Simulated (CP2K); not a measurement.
# Two attempts at CH4SSi (SMILES C1[SiH2]S1)

Wanted: a single-point energy of CH4SSi, PDG.

The calculation is run with CP2K 2026.2.

6 further runs of the same task are left out: 6 set aside as unsound or not needed.

**1. The molecule**

CH4SSi has 7 atoms, charge 0, and is taken as a singlet. As SMILES, `C1[SiH2]S1`. Geometry: relaxed at GFN2-xTB.

Bond lengths: C1–Si2 1.871 Å, C1–S3 1.858 Å, Si2–S3 2.125 Å, C1–H4 1.081 Å, C1–H5 1.081 Å, Si2–H6 1.447 Å, Si2–H7 1.448 Å. Some angles: C1–Si2–S3 55.0°, Si2–C1–S3 69.5°, C1–S3–Si2 55.5°, C1–Si2–H6 117.6°, C1–Si2–H7 117.6°, S3–Si2–H6 115.5°, S3–Si2–H7 115.7°, Si2–C1–H4 121.0°, Si2–C1–H5 121.0°, S3–C1–H4 112.1°.

**2. First attempt**

The input, molecule.xyz:

```xyz
7

C     -0.705880    -0.099430    -0.601500
Si     0.760390     0.265310     0.501600
S     -0.559360    -1.384420     0.732630
H     -0.568670    -0.520440    -1.587440
H     -1.620200     0.470280    -0.517580
H      0.616220     1.320930     1.480850
H      2.077510    -0.052240    -0.008550
```

The input, gas.inp:

```
&GLOBAL
    PROJECT gas
    RUN_TYPE ENERGY
    PRINT_LEVEL MEDIUM
&END GLOBAL

&FORCE_EVAL
    METHOD Quickstep
    &DFT
        CHARGE -4
        &QS
            METHOD PDG
            EPS_DEFAULT 1.0E-10
            &SE
                &COULOMB
                    CUTOFF [angstrom] 50
                    RC_RANGE [angstrom] 0
                &END COULOMB
                &EXCHANGE
                    CUTOFF [angstrom] 50
                    RC_RANGE [angstrom] 0
                &END EXCHANGE
            &END SE
        &END QS
        &POISSON
            PERIODIC NONE
            POISSON_SOLVER ANALYTIC
        &END POISSON
        &SCF
            SCF_GUESS ATOMIC
            EPS_SCF 1.0E-06
            MAX_SCF 29
            &OT
                MINIMIZER DIIS
                PRECONDITIONER FULL_ALL
            &END OT
            &OUTER_SCF
                EPS_SCF 1.0E-06
                MAX_SCF 2
            &END OUTER_SCF
        &END SCF
        &PRINT
            &MOMENTS
                PERIODIC F
                REFERENCE COM
                MAX_MOMENT 1
            &END MOMENTS
            &MO_CUBES
                NLUMO 3
                NHOMO -1
                WRITE_CUBE F
            &END MO_CUBES
            &HIRSHFELD OFF
            &END HIRSHFELD
        &END PRINT
    &END DFT
    # atoms, cell and kinds
    &SUBSYS
        &CELL
            ABC 13.7 12.7 13.1
            PERIODIC NONE
        &END CELL
        &TOPOLOGY
            COORD_FILE_NAME molecule.xyz
            COORD_FILE_FORMAT XYZ
            &CENTER_COORDINATES
            &END CENTER_COORDINATES
        &END TOPOLOGY
    &END SUBSYS
&END FORCE_EVAL
```

Run with:

```console
$ OMP_NUM_THREADS=1 cp2k.psmp gas.inp > gas.out
```

The program printed:

```text
CP2K| version string:                                       CP2K version 2026.2
[...]
 GLOBAL| Method name                                                        CP2K
[...]
 GLOBAL| Run type                                                         ENERGY
[...]
                             - Atoms:                                          7
[...]
                             - Spherical basis functions:                     16
[...]
 Number of electrons:                                                         22
[...]
     1 OT DIIS     0.15E+00    0.0     0.36969119       -11.7881070910 -1.18E+01
[...]
    13 OT DIIS     0.15E+00    0.0     0.00000078       -14.3224224509 -1.23E-10
  *** SCF run converged in    13 steps ***
  Core-core repulsion energy [eV]:                            698.44319551749084
  Core Hamiltonian energy [eV]:                              -732.12112996693259
  Two-electron integral energy [eV]:                         -712.11000123572273
  Electronic energy [eV]:                                   -1088.17613058479378
  Total energy [eV]:                                         -389.73293506730312
  Atomic reference energy [eV]:                               423.11358788610067
  Heat of formation [kcal/mol]:                               769.77620197711917
[...]
 SE_DIPOLE| Moment [Debye]          6.61647315       5.27027709       1.61433195
 SE_DIPOLE| Derivative [a.u.]       0.00000000       0.00000000       0.00000000
 *** WARNING in qs_scf_post_se.F:140 :: Printing of MO cube files not ***
 *** implemented for Semi-Empirical method.                           ***
 ENERGY| Total FORCE_EVAL ( QS ) energy [hartree]            -14.322422450903801
[...]
```

Run time: 1.5 s. Hardware: 1 thread of AMD EPYC 7R43 (Zen 3), shared host; peak memory 0.18 GiB.

**3. Diagnosis**

The program ended normally, but the settings are unsound, so its numbers aren't properties of the molecule.

What is wrong: the charge typed isn't that of the species meant. To mend it: charge 0 in place of -4.

**4. The mended input**

molecule.xyz is that of step 2.

The input, run.inp:

```
&GLOBAL
    PROJECT run
    RUN_TYPE ENERGY
    PRINT_LEVEL MEDIUM
&END GLOBAL

&FORCE_EVAL
    METHOD Quickstep
    &DFT
        ! Quickstep
        &QS
            METHOD PDG
            EPS_DEFAULT 1.0E-10
            &SE
                &COULOMB
                    CUTOFF [angstrom] 50
                    RC_RANGE [angstrom] 0
                &END COULOMB
                &EXCHANGE
                    CUTOFF [angstrom] 50
                    RC_RANGE [angstrom] 0
                &END EXCHANGE
            &END SE
        &END QS
        ! isolated system
        &POISSON
            PERIODIC NONE
            POISSON_SOLVER ANALYTIC
        &END POISSON
        &SCF
            SCF_GUESS ATOMIC
            EPS_SCF 1.0E-06
            MAX_SCF 50
            &OT
                MINIMIZER DIIS
                PRECONDITIONER FULL_ALL
            &END OT
            &OUTER_SCF
                EPS_SCF 1.0E-06
                MAX_SCF 8
            &END OUTER_SCF
        &END SCF
        ! extra output
        &PRINT
            &MOMENTS
                PERIODIC F
                REFERENCE COM
                MAX_MOMENT 1
            &END MOMENTS
            &MO_CUBES
                NLUMO 3
                NHOMO -1
                WRITE_CUBE F
            &END MO_CUBES
            &HIRSHFELD OFF
            &END HIRSHFELD
        &END PRINT
    &END DFT
    &SUBSYS
        &CELL
            ABC 13.7 12.7 13.1
            PERIODIC NONE
        &END CELL
        &TOPOLOGY
            COORD_FILE_NAME molecule.xyz
            COORD_FILE_FORMAT XYZ
            &CENTER_COORDINATES
            &END CENTER_COORDINATES
        &END TOPOLOGY
    &END SUBSYS
&END FORCE_EVAL
```

Run with:

```console
$ OMP_NUM_THREADS=1 cp2k.psmp run.inp > run.out
```

The program printed:

```text
CP2K| version string:                                       CP2K version 2026.2
[...]
 GLOBAL| Method name                                                        CP2K
[...]
 GLOBAL| Run type                                                         ENERGY
[...]
                             - Atoms:                                          7
[...]
                             - Spherical basis functions:                     16
[...]
 Number of electrons:                                                         18
[...]
     1 OT DIIS     0.15E+00    0.0     0.40196970       -12.7143298222 -1.27E+01
[...]
     9 OT DIIS     0.15E+00    0.0     0.00000031       -15.4814531141 -7.61E-11
  *** SCF run converged in     9 steps ***
  Core-core repulsion energy [eV]:                            698.44319551749084
  Core Hamiltonian energy [eV]:                              -635.11465837239382
  Two-electron integral energy [eV]:                         -969.20060097920509
  Electronic energy [eV]:                                   -1119.71495886199637
  Total energy [eV]:                                         -421.27176334450547
  Atomic reference energy [eV]:                               423.11358788610067
  Heat of formation [kcal/mol]:                                42.47348630458762
[...]
 SE_DIPOLE| Moment [Debye]         -1.02606579      -1.51469250       0.39605590
 SE_DIPOLE| Derivative [a.u.]       0.00000000       0.00000000       0.00000000
 *** WARNING in qs_scf_post_se.F:140 :: Printing of MO cube files not ***
 *** implemented for Semi-Empirical method.                           ***
 ENERGY| Total FORCE_EVAL ( QS ) energy [hartree]            -15.481453114079844
[...]
```

Run time: 2 s. Hardware: 1 thread of AMD EPYC 7R43 (Zen 3), shared host; peak memory 0.18 GiB.

**5. Outcome**

At PDG:

| quantity | value |
| --- | --- |
| total energy | -15.48145 Eh |
| dipole moment (of the density that the program reports) | 1.87 D |
| heat of formation | 42.5 kcal/mol |
